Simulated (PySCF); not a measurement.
Compound: N-methylpropionamide, C4H9NO.
Atom-mapped SMILES: `[CH3:1][CH2:2][C:3](=[O:4])[NH:5][CH3:6]` (hydrogens: H7, H8, H9 on C1; H10, H11 on C2; H12 on N5; H13, H14, H15 on C6)

Torsions of this conformer, `[CH3:1][CH2:2][C:3](=[O:4])[NH:5][CH3:6]`: C1–C2–C3–O4 0°, C2–C3–N5–C6 180°.

The closed-shell ground state was solved at several levels (PySCF, density fitting, gas phase, non-relativistic). Isolated species at its GFN2-xTB geometry (one conformer only).

| level | basis functions | total energy (Eh) | HOMO (eV) | LUMO (eV) | gap (eV) | dipole (D) |
| --- | --- | --- | --- | --- | --- | --- |
| B3LYP/pcJ-1 | 252 | -287.8599 | -6.98 | 0.75 | 7.73 | 3.70 |
| PBE0/pcSseg-1 | 147 | -287.4732 | -7.25 | 1.03 | 8.28 | 3.68 |

Task: What might B3LYP/def2-SVPD (195 basis functions) give for the same quantities?

Result: Total energy -287.6528 Eh, HOMO -7.10 eV, LUMO 0.16 eV, gap 7.26 eV, dipole 3.71 D.

Task: Over all these levels, which gives the widest orbital gap and which the narrowest?

Result: PBE0/pcSseg-1 (global hybrid, 25 % exact exchange) has the widest, 8.28 eV, and B3LYP/def2-SVPD (global hybrid, 20 % exact exchange) the narrowest, 7.26 eV. Functional and basis both differ between the two, so the spread mixes both effects.

Task: How far do the dipole and the HOMO energy spread over the levels?

Result: The dipole runs from 3.68 to 3.71 D (mean 3.70 D) and the HOMO from -7.25 to -6.98 eV.

Wall-clock times with 15 atoms in the input: PBE0/pcSseg-1 NMR shielding, 11 s; TDDFT B3LYP/def2-SVPD, 25 s; B3LYP/pcJ-1 indirect spin-spin coupling, 35 s. They ran on one thread (processor not recorded). The times give a sense of scale, and aren't a controlled comparison.
